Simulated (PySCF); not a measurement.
A species of formula C3H6S has this rotational fingerprint, computed with CAM-B3LYP/def2-SVPD in PySCF (dipole) on a GFN2-xTB geometry, gas phase:

* Rotational constants: A = 8754, B = 5035, C = 3328 MHz
* Dipole components: |μa| = 2.99 D, |μb| = 0.00 D, |μc| = 0.00 D
* Inertial defect: -6.23 u·Å²
* κ: -0.37

Task: Which structure is it? (One computed conformer of each.)
A. thietane, `C1CSC1`
B. thioacetone (`CC(C)=S`)
C. `[CH2:1]=[CH:2][S:3][CH3:4]` with C1–C2–S3–C4 -1° ((methylthio)ethene)

Result: B. It is CC(C)=S, an asymmetric top, point group C2v. The candidates at the same level (rigid rotor, commonest isotopes):

```json
{"SMILES": "C=CSC", "A (MHz)": "10626", "B (MHz)": "4762", "C (MHz)": "3359", "μa (D)": "0.07", "μb (D)": "1.23", "μc (D)": "0.01", "Δ (u·Å²)": "-3.24", "point group": "–", "rotor": "asymmetric top"}
{"SMILES": "C1CSC1", "A (MHz)": "10347", "B (MHz)": "6670", "C (MHz)": "4421", "μa (D)": "2.03", "μb (D)": "0.00", "μc (D)": "0.14", "Δ (u·Å²)": "-10.29", "point group": "Cs", "rotor": "asymmetric top"}
{"SMILES": "CC(C)=S", "A (MHz)": "8754", "B (MHz)": "5035", "C (MHz)": "3328", "μa (D)": "2.99", "μb (D)": "0.00", "μc (D)": "0.00", "Δ (u·Å²)": "-6.23", "point group": "C2v", "rotor": "asymmetric top"}
```

`C1CSC1` has C 33 % too high; `C=CSC` has A 21 % too high. In the right answer the symmetry axis of this C2v structure is a, so μb and μc vanish by symmetry. No structure here is proved a minimum.

Timing: 3 timed runs behind this (TDDFT CAM-B3LYP/def2-SVPD; inputs of 10 atoms) took 8.5 to 10 s of wall time each, on one thread (processor not recorded).
